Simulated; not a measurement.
Reactions of `C=COC=O`.

Program: an electronic-structure code. Geometries: PBE0-D4/def2-TZVP. ΔE: electronic, gas phase. CBS: MP2 limit from def2 TZ/QZ plus the TZ coupled-cluster correction, frozen cores. This one scheme is used for every species, atoms too. Open shells (•) are unrestricted, without spin–orbit coupling. Spin–orbit coupling would lower the free atoms: a little for C, O. One conformer a species, not always the lowest.

Question: Order these by ΔE at CCSD(T)/CBS, lowest first. (Estimate.)
A. `C=COC=O` → `OC1=COC1`
B. `C=COC=O` → 3 C• + 4 H• + 2 O•
C. `C=COC=O` → `C=CC(=O)O`
D. `C=COC=O` → `O=CC1CO1`
E. `C=COC=O` → `O=C1CCO1`
F. `C=COC=O` → `CC(=O)C=O`
G. `C=COC=O` → `OC1=CCO1`
H. `C=COC=O` → `C1=COCO1`

Answer: C (-0.78 eV), E (-0.38 eV), F (-0.21 eV), H (+0.68 eV), D (+0.88 eV), G (+1.03 eV), A (+1.55 eV), B (+40.37 eV).

Largest T1 diagnostic: 0.015, for `O=C1CCO1`.

Wall times of runs on species here: PBE0-D4/def2-TZVP vibrational analysis (8 runs), 27 s to 3.8 min each. They ran on 2 to 4 threads of various AMD EPYC, Arm Neoverse and Intel Xeon processors (where recorded). Some shared hosts; development build.
